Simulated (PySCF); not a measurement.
Gas-phase reaction: 3 C2H5F + 4 C = CH3CF3 + 2 C4H6 (cyclic)

Computed with PySCF (xtb for GFN2) and rigid-rotor harmonic-oscillator thermochemistry at 1 bar. † marks an energy on the PBE0/def2-TZVP geometry and frequencies; other levels use their own. CCSD(T) freezes the core. 6-31G* has spherical d functions here. Open shells (unrestricted): C (multiplicity 3, electronic degeneracy 9); the rest are closed-shell singlets. GFN2 has no spin-polarisation term. Spin-orbit splitting is ignored; it lowers the true energy and changes the entropy of C. B3LYP is the form with VWN-RPA correlation. CCSD(T) isn't extrapolated to the basis-set limit; its ΔH°(298 K) is -2405.7 kJ in def2-SVP and -2390.9 kJ in def2-TZVPP. The harmonic model lacks anharmonicity and excited electronic states, which grow with temperature; levels with a mode under 35 cm⁻¹ are left out. Internal rotation in C2H5F, CH3CF3 is treated as a harmonic vibration of one conformer, which makes the entropy rough.

| level | ΔE electronic, kJ | ΔH°(298 K), kJ | ΔS°(298 K), J/K | ΔG°(1200 K), kJ |
|---|---|---|---|---|
| B3LYP/def2-TZVP† | -2456 | -2421 | -614 | -1669 |
| CCSD(T)/def2-TZVPP† | -2426 | -2391 | -614 | -1639 |
| GFN2-xTB | -3373 | -3340 | -613 | -2590 |
| HF/6-31G* | -1748 | -1708 | -617 | -948 |
| PBE/def2-SVP | -2762 | -2729 | -612 | -1981 |
| PBE/def2-TZVP† | -2668 | -2634 | -614 | -1882 |
ΔH° is lowest at GFN2-xTB and highest at HF/6-31G*. No reference value is set beside these.
